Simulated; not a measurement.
**Pulling the pair apart**

The pair of CH$_{3}$F (SMILES CF, atoms 1–5) and CH$_{3}$F (SMILES CF, atoms 6–10), both closed shells, in one local arrangement (a lower one may exist), relaxed at PBE0-D4/def2-TZVP:

```
atom    x (Å)    y (Å)    z (Å)
  C1  -0.0030   0.0688  -1.9218
  F2   1.1213   0.5172  -1.2534
  H3  -0.4049   0.8882  -2.5213
  H4  -0.7401  -0.2605  -1.1882
  H5   0.2827  -0.7617  -2.5707
  C6   0.0032  -0.0692   1.9217
  F7  -1.1255  -0.5069   1.2538
  H8   0.7368   0.2686   1.1885
  H9   0.4071  -0.8973   2.5079
 H10  -0.2775   0.7529   2.5834
```

CH$_{3}$F is shifted rigidly along the line between the mean atom positions of the two fragments (negative: closer). Counterpoise interaction energies in kJ/mol. Basis: def2-TZVPPD; cores frozen in the correlated methods.

| shift (Å) | PBE0-D4 | wB97M-V | PBE-D4 |
| --- | --- | --- | --- |
| -0.34 | -4.6 | -4.8 | -4.3 |
| -0.17 | -8.2 | -8.3 | -8.1 |
| 0.00 | -9.2 | -9.1 | -9.2 |
| 0.17 | -8.9 | -8.6 | -9.0 |
| 0.41 | -7.7 | -7.3 | -7.8 |
| 0.85 | -5.3 | -4.9 | -5.3 |
| 1.71 | -2.4 | -2.3 | -2.3 |
| 3.42 | -0.7 | -0.7 | -0.6 |

(1) What does CCSD(T) give at these shifts? (An estimate is asked for; the value comes from the calculation.)

T1 diagnostic: at most 0.011.

## Answers

(1) The calculation gives: -3.7, -7.6, -8.7, -8.5, -7.3, -4.9, -2.3, -0.7 kJ/mol. For zero shift, CCSD(T) at an estimated basis limit (MP2 extrapolated from triple and quadruple zeta, plus CCSD(T) − MP2 in triple zeta) gives -9.5 kJ/mol. These are counterpoise interaction energies, counted from the two frozen fragments.

For scale, one of the runs: CCSD(T)/def2-TZVPPD, 256 basis functions, launched by `dft run in.yaml --threads 4 --pin off --events-out ev --progress --plain --max-ram 9574MiB`. The run took 2.5 min on 4 CPU threads of an Arm Neoverse V1 (shared host), with 6.2 GiB of host memory at its peak.
